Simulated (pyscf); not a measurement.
**Routes from `[OH][Ge][OH]` [singlet]**

Candidate steps break at most two bonds and form at most two. Each was searched with GFN2-xTB (tblite) first. Structures and frequencies: ωB97X-D3(BJ)/def2-SVP in PySCF. Correlated levels are frozen-core, on RHF or UHF. ΔMP2 is the change of the MP2 total energy from the triple- to the quadruple-zeta basis. Energies: CCSD(T)/def2-TZVPP + ΔMP2(QZVPP), kcal/mol, from the reactant's lowest minimum found, singlet surface; ΔG‡ with ideal gas, 1 atm, RRHO with modes under 100 cm⁻¹ raised to 100, one conformer, R ln 2 for chiral ones without a mode under 150 cm⁻¹.

| products | type | ΔE‡ | ΔE | ΔG‡ 298 K | ΔG‡ 900 K | ν‡ (cm⁻¹) |
|---|---|---|---|---|---|---|
| H₂O + O=Ge: [singlet] | elimination | 35.9 | +33.4 | 33.3 | 34.2 | 1212i |
| O=GeH–OH | hydrogen shift | 83.2 | +38.3 | 78.6 | 77.5 | 1401i |

Row 1: On the product side the descent ends in a bound adduct, 9.8 kcal/mol under the separated species and 7.0 kcal/mol under the saddle at ωB97X-D3(BJ)/def2-TZVP. 

Plain bond fissions and candidates not yet searched are not listed, and one of them may be faster. Each barrier is that of the saddle found; lower ones may exist. One closed-shell reference is unstable to symmetry breaking; treat the single-reference values with care. The CCSD(T) − MP2 part came from the unnamed code, without density fitting, on the same reference. The frozen core leaves the outer d or s,p core shells of the metals and heavy elements correlated in the MP2 and CC values, and def2-TZVPP describes them poorly, which can shift differences by a few kcal/mol. Elements up to Kr have no core potential and no relativistic terms here.
